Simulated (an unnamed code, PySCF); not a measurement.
This unnamed-code input computes a SVWN5/def2-TZVPD energy:

Unnamed-code input:
```yaml
crystal:
  periodic: [false, false, false]
  atoms:
    - {symbol: C, position_ang: [-0.67246682, 0.01573693, -0.02266366]}
    - {symbol: C, position_ang: [0.61858668, -0.17101379, 0.20267637]}
    - {symbol: H, position_ang: [-1.14942520, 0.65547605, -0.76887108]}
    - {symbol: H, position_ang: [1.47270601, 0.27618510, -0.31120519]}
basis:
  gaussian:
    orbitals: def2-TZVPD
hamiltonian:
  xc: {name: SVWN5}
magnetization: {spin_polarized: true, initial_magnetization: 2}
output: {forces: true}
```

**Question.** Write the same calculation for PySCF and say what it gives.

**Answer.** 
```python
from pyscf import gto, scf, dft

mol = gto.M(
    atom='''
    C    -0.67246682    0.01573693   -0.02266366
    C     0.61858668   -0.17101379    0.20267637
    H    -1.14942520    0.65547605   -0.76887108
    H     1.47270601    0.27618510   -0.31120519
    ''',
    basis='def2-tzvpd',
    charge=0,
    spin=2,
    verbose=4,
)

mf = dft.UKS(mol, xc='svwn').density_fit(auxbasis='def2-universal-jkfit')
mf.grids.level = 3
mf.conv_tol = 1e-9
mf.max_cycle = 100
mf.max_memory = 1500
mf.kernel()
if not mf.converged:
    mf = mf.newton()
    mf.kernel(mf.make_rdm1())
for _ in range(2):
    mo, _, stable, _ = mf.stability(return_status=True)
    if stable:
        break
    mf.kernel(mf.make_rdm1(mo, mf.mo_occ))
mf.analyze()
```
It gives -76.47050 Eh, and the unnamed code -76.47047 Eh, a difference of 0.04 mEh, from the treatment of integrals and grids.
